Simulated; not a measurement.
The input, for the program:

```yaml
crystal:
  periodic: [false, false, false]
  atoms:
    - {symbol: Al, position_ang: [0.066489, -0.243158, 1.293076]}
    - {symbol: C, position_ang: [-0.098385, 1.094719, -0.012055]}
    - {symbol: P, position_ang: [-0.021765, -0.280666, -1.120969]}
    - {symbol: H, position_ang: [0.061344, 2.089117, -0.023581]}
basis:
  gaussian: {orbitals: STO-3G}
magnetization: {spin_polarized: false, initial_magnetization: 3}
correlation: {method: ccsd_t, frozen_orbitals: {Al: 20}}
```

```sh
$ dft run in.yaml --threads 1 --pin off --events-out ev --progress --plain --max-ram 2393MiB
```

Q: What does the program do with this input?

A: Refused. The input was made wrong on purpose (wrong frozen-orbital counts), so the run isn't a sound calculation of what was asked.
```
Error: "frozen_orbitals" has no count for C
```

The CCSD(T)/STO-3G run behind this (4 atoms in its input) lasted 0.06 s of wall time on one thread of Intel Xeon at 2.5 GHz. The host was shared, and the program was a development build.
